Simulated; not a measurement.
Job for the program: R-CCSD(T)/aug-cc-pVDZ on CH2F2 (SMILES FCF) with ghost functions, monomers drawn apart or pushed together.

Input:
```yaml
crystal:
  periodic: [false, false, false]
  atoms:
    - {symbol: F, position_ang: [0.03005160, -1.09957625, 2.78711364]}
    - {symbol: C, position_ang: [0.28508999, 0.21400994, 3.06948929]}
    - {symbol: F, position_ang: [0.32692758, 0.35507576, 4.42450258]}
    - {symbol: H, position_ang: [-0.52921986, 0.81913339, 2.67330229]}
    - {symbol: H, position_ang: [1.25691321, 0.47656355, 2.65378359]}
basis:
  gaussian:
    orbitals: aug-cc-pVDZ
    ghost_atoms:
      - {symbol: C, position_ang: [0.08672985, -0.71236164, -0.22889416]}
      - {symbol: F, position_ang: [0.32033012, 0.51066980, 0.40338687]}
      - {symbol: H, position_ang: [-0.02825051, -1.47859878, 0.53634464]}
      - {symbol: H, position_ang: [-0.82289845, -0.62502595, -0.82320302]}
      - {symbol: H, position_ang: [0.93838050, -0.93642624, -0.87133675]}
magnetization: {spin_polarized: false}
correlation: {method: ccsd_t, electrons: outside_noble_gas}
scf: {lower_state_search: off}
```

It printed:

```
WARN dft: RAYON_NUM_THREADS=1 ignored (pool sized by the plan → 1); use --threads N
Functional definition: HF
these checks for a lower state are left out or cut short: stability, starts, cluster_reference, orbital_swaps, neighbouring_geometries, increment
integrals: 0.43 GiB planned
1325 factors; integrals over basis functions are off by at most 9.0e-4 eV
mean field: 0.37 GiB planned
mean field evaluation 1: about -6472.9407 eV, gradient 2.8e1 eV
mean field evaluation 2: about -6472.9415 eV, gradient 2.8e1 eV
mean field evaluation 4: about -6474.4365 eV, gradient 2.4e0 eV
mean field evaluation 8: about -6474.4556 eV, gradient 1.3e-1 eV
mean field -6474.45567169 eV, -237.9318573910 hartree, gradient 9.3e-7 eV, S^2 0.000000; 0 other end points of the search recorded, 0 dependent functions left out
3 core orbitals not correlated
reference -6474.45567169 eV, -237.9318573910 hartree; 10, 10 occupied and 147, 147 virtual orbitals, 1325 factors
second order -15.07518539 eV of doubles, -0.00000000 eV of singles
coupled cluster: 1.37 GiB planned
cycle   1  -15.09749967 eV  change   -2.2e-2 eV  update   8.9e-2
cycle   2  -15.44094835 eV  change   -3.4e-1 eV  update   2.4e-2
cycle   3  -15.52661847 eV  change   -8.6e-2 eV  update   1.2e-2
cycle   4  -15.52119198 eV  change    5.4e-3 eV  update   2.3e-3
cycle   5  -15.51961084 eV  change    1.6e-3 eV  update   1.1e-3
cycle   6  -15.52026058 eV  change   -6.5e-4 eV  update   3.4e-4
cycle   7  -15.52024387 eV  change    1.7e-5 eV  update   1.2e-4
cycle   8  -15.52016066 eV  change    8.3e-5 eV  update   3.9e-5
cycle   9  -15.52016016 eV  change    5.0e-7 eV  update   1.2e-5
perturbative correction -0.39791856 eV, -0.0146232373 hartree
Total energy: -6490.37375040 eV, -238.5168359940 hartree
Checks for a lower state left out: stability, starts, cluster_reference, orbital_swaps, neighbouring_geometries, increment
```

Self-consistency was reached.

Cost: very roughly 27 core-seconds.
